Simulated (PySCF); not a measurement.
Level of theory: PBE-D3(BJ)/def2-TZVP // r2SCAN-D4/def2-TZVP run with PySCF 2.14.0. All species are isolated molecules in the gas phase. One relaxed conformer stands for a flexible species; it need not be the lowest. Delta-SCF ions had no search for a lower state. 

Reference species (SMILES): `NCN` (neutral, multiplicity 1).

```json
{
  "HOMO–LUMO gap": "5.62 eV",
  "HOMO": "-5.27 eV",
  "vertical ionisation energy (Delta-SCF)": "8.78 eV"
}
```

Changed species: `CN` (3 of 4 NH2 replaced by H; the reference has 2 of 4 NH2 replaced by H).

Question: What does the change do to the HOMO–LUMO gap, HOMO and vertical ionisation energy (Delta-SCF)?

Answer: the HOMO–LUMO gap rises by 0.03 eV, to 5.65 eV; the HOMO falls by 0.03 eV, to -5.30 eV; the vertical ionisation energy (Delta-SCF) rises by 0.72 eV, to 9.50 eV.
